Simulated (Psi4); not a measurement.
# CN− (cyanide): B3LYP/6-31G(d) (Cartesian functions)

What is the vertical singlet–triplet gap of CN− (cyanide) at B3LYP/6-31G* (Cartesian functions)? 

The results are computed with Psi4 1.11.

1 further run of the same task is left out (it didn't finish).

## 1. Starting point

CN−: 2 atoms, total charge -1, spin state singlet. As SMILES, `[C-]#N`. The coordinates come from a PBE0-D4/def2-TZVPD relaxation.

Bond lengths: C1–N2 1.170 Å.

## 2. Energy and forces at B3LYP/6-31G(d) (Cartesian functions)

job.py

```python
import psi4

psi4.set_memory('1600 MB')
psi4.set_num_threads(1)
psi4.core.set_output_file('psi4.out', False)

molecule = psi4.geometry("""
-1 1
C      0.499700    -0.161700     0.257300
N     -0.499700     0.161700    -0.257300
units angstrom
symmetry c1
no_reorient
no_com
""")

options = {'reference': 'rks', 'puream': False, 'e_convergence': 1e-09, 'd_convergence': 1e-08, 'scf_type': 'pk', 'dft_radial_points': 99, 'dft_spherical_points': 590}
psi4.set_options(options)

e_tot = psi4.gradient("b3lyp/6-31G*", molecule=molecule)
print('gradient / Eh bohr^-1')
print(e_tot.np.round(6))
```

Command:

```sh
python job.py
```

psi4.out:

```text
[...]
  Running in c1 symmetry.
[...]
  Nuclear repulsion =   19.000956281889881
[...]
  Multiplicity = 1
[...]
  Nalpha       = 7
  Nbeta        = 7
[...]
    Number of basis functions: 30
[...]
   @RKS iter   1:   -92.63434166095288   -4.49376e-01   2.02884e-02 ADIIS/DIIS
[...]
   @RKS iter   9:   -92.82410607032028   -2.78533e-12   6.21501e-09 DIIS
[...]
    Orbital Energies [Eh]
    ---------------------
    Doubly Occupied:
       1A    -14.000505     2A     -9.862415     3A     -0.566592
       4A     -0.103370     5A     -0.019273     6A     -0.019273
       7A      0.019380
[...]
  @RKS Final Energy:   -92.82410607032028
   => Energetics <=
    Nuclear Repulsion Energy =             19.0009562818898807
    One-Electron Energy =                -167.2630405808809542
    Two-Electron Energy =                  65.5571825436844762
    DFT Exchange-Correlation Energy =     -10.1192043150136790
    Empirical Dispersion Energy =           0.0000000000000000
    VV10 Nonlocal Energy =                  0.0000000000000000
    Total Energy =                        -92.8241060703202834
[...]
 Multipole Moments:
 ------------------------------------------------------------------------------------
     Multipole            Electronic (a.u.)      Nuclear  (a.u.)        Total (a.u.)
 ------------------------------------------------------------------------------------
 L = 1.  Multiply by 2.5417464519 to convert [e a0] to [Debye]
 Dipole X            :          0.8356592           -0.9442961           -0.1086369
 Dipole Y            :         -0.2704144            0.3055687            0.0351543
 Dipole Z            :          0.4302884           -0.4862265           -0.0559381
 Magnitude           :                                                    0.1271491
[...]
  -Total Gradient:
     Atom            X                  Y                   Z
    ------   -----------------  -----------------  -----------------
       1       -0.027234310018     0.008812863578    -0.014023189849
       2        0.027233733911    -0.008812677153     0.014022893206
[...]
```

Standard output:

```text
gradient / Eh bohr^-1
[[-0.027234  0.008813 -0.014023]
 [ 0.027234 -0.008813  0.014023]]
```

It took 3 s on 1 thread of INTEL XEON PLATINUM 8581C at 2.10GHz (Emerald Rapids), shared host; peak memory 0.3 GiB.

## 3. The triplet, same level

input.inp

```
memory 1600 MB

molecule {
  -1 3
  C      0.94429614    -0.30556871     0.48622653
  N     -0.94429614     0.30556871    -0.48622653
  units bohr
  symmetry c1
  no_reorient
  no_com
}

set {
  basis                6-31G*
  reference            uks
  puream               false
  e_convergence        1e-09
  d_convergence        1e-08
  scf_type             pk
  dft_radial_points    99
  dft_spherical_points 590
  maxiter              200
}

result, w = gradient("b3lyp", return_wfn=True)
oeprop(w, "MULLIKEN_CHARGES", "QUADRUPOLE", "MAYER_INDICES", title="B3LYP")
print_variables()
```

Command:

```sh
psi4 -i input.inp -o input.out -n 1
```

input.out:

```text
[...]
  Running in c1 symmetry.
[...]
  Nuclear repulsion =   19.000956390798844
[...]
  Multiplicity = 3
[...]
  Nalpha       = 8
  Nbeta        = 6
[...]
    Number of basis functions: 30
[...]
   @UKS iter   1:   -92.32755950854771   -1.42594e-01   2.43213e-02 DIIS/ADIIS
[...]
   @UKS iter  13:   -92.58827060368387   -2.13163e-13   4.62233e-09 DIIS
[...]
   @S^2 Observed:                2.004788667E+00
[...]
  @UKS Final Energy:   -92.58827060368387
   => Energetics <=
    Nuclear Repulsion Energy =             19.0009563907988444
    One-Electron Energy =                -166.9473919164459517
    Two-Electron Energy =                  65.4863613997320897
    DFT Exchange-Correlation Energy =     -10.1281964777688582
    Empirical Dispersion Energy =           0.0000000000000000
    VV10 Nonlocal Energy =                  0.0000000000000000
    Total Energy =                        -92.5882706036838670
[...]
  -Total Gradient:
     Atom            X                  Y                   Z
    ------   -----------------  -----------------  -----------------
       1       -0.175072580856     0.056652463589    -0.090146438052
       2        0.175071889049    -0.056652239724     0.090146081835
[...]
 Multipole Moments:
 ------------------------------------------------------------------------------------
     Multipole            Electronic (a.u.)      Nuclear  (a.u.)        Total (a.u.)
 ------------------------------------------------------------------------------------
 L = 1.  Multiply by 2.5417464519 to convert [e a0] to [Debye]
 Dipole X            :          1.1213802           -0.9442961            0.1770841
 Dipole Y            :         -0.3628721            0.3055687           -0.0573034
 Dipole Z            :          0.5774087           -0.4862265            0.0911822
 Magnitude           :                                                    0.2072599
 L = 2.  Multiply by 1.3450342976 to convert [e a0^2] to [Debye ang]
 Quadrupole XX       :        -22.8258595           11.5920376          -11.2338219
 Quadrupole XY       :          4.4488513           -3.7511156            0.6977357
[...]
  Mulliken Charges: (a.u.)
   Center  Symbol    Alpha    Beta     Spin     Total
       1     C     3.89662  2.50839  1.38823 -0.40500
       2     N     4.10338  3.49161  0.61177 -0.59500
   Total alpha =  8.00000, Total beta =  6.00000, Total charge = -1.00000
  Mayer Bond Indices:
  Total Bond Index:
  Irrep: 1 Size: 2 x 2
                 1                   2
[...]
```

Wall time 4.5 s (1 thread of INTEL XEON PLATINUM 8581C at 2.10GHz (Emerald Rapids), shared host); peak memory 0.3 GiB.

## 4. What came out

Level: B3LYP/6-31G* (Cartesian functions).

| quantity | value |
| --- | --- |
| singlet: total energy | -92.82411 Eh |
| singlet: HOMO energy | 0.53 eV |
| singlet: LUMO energy | 9.79 eV |
| singlet: HOMO–LUMO gap (to an unbound level, set by the basis) | 9.26 eV |
| singlet: largest force on an atom | 1.639 eV/Å |
| triplet: total energy | -92.58827 Eh |
| triplet: HOMO energy (highest over α and β) | 6.88 eV |
| triplet: ⟨S²⟩ | 2.005 |
| triplet: largest force on an atom | 10.537 eV/Å |
| vertical energy of the triplet above the singlet | 6.417 eV |

At this shape the triplet lies 6.42 eV (619 kJ/mol) above the singlet. For an anion a state so high probably lies above electron detachment. The largest force (singlet) is 1.64 eV/Å: the shape isn't a stationary point for this species at this level. The HOMO (singlet) lies at positive energy, 0.53 eV; only total energies tell whether the electron is bound. The HOMO (triplet) lies at positive energy, 6.88 eV; only total energies tell whether the electron is bound.
